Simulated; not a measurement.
# Telling isomers of CH2FO2 apart by their spectra

These gas-phase data were calculated for one isomer of CH2FO2 at B3LYP-D3(BJ)/6-311G** (harmonic, unscaled wavenumbers; equilibrium rotational constants with average atomic masses):

```
rotational constants            : 11.63, 9.43, 5.875 GHz
all wavenumbers above 1500 cm⁻¹ : 3753, 3088
```

Candidates:

(1) `O[C](O)F`, a doublet
(2) `[O][C@H](O)F`, a doublet

**Question.** Which structure fits?

**Answer.** Candidate (2). The band at 3088 cm⁻¹ lies where the C–H stretch is expected; (1) has no mode between 2750 and 3290 cm⁻¹.

The same quantities for all candidates:

|  | rotational constants (GHz) | wavenumbers above 1500 cm⁻¹ | E above the lowest, B3LYP-D3(BJ)/6-311G** (kcal/mol) |
| --- | --- | --- | --- |
| (1) | 10.61, 10.31, 5.415 | 3846, 3843 | 0.0 |
| (2) | 11.63, 9.43, 5.875 | 3753, 3088 | 9.2 |

Each candidate is one conformer. Open shells are spin-unrestricted. Programs: an electronic-structure code.

Time and hardware: 4 timed runs behind this (inputs of 6 atoms) took 39 s to 2.3 min of wall time each, on one thread of Arm Neoverse V1. The hosts were shared, and the program was a development build.
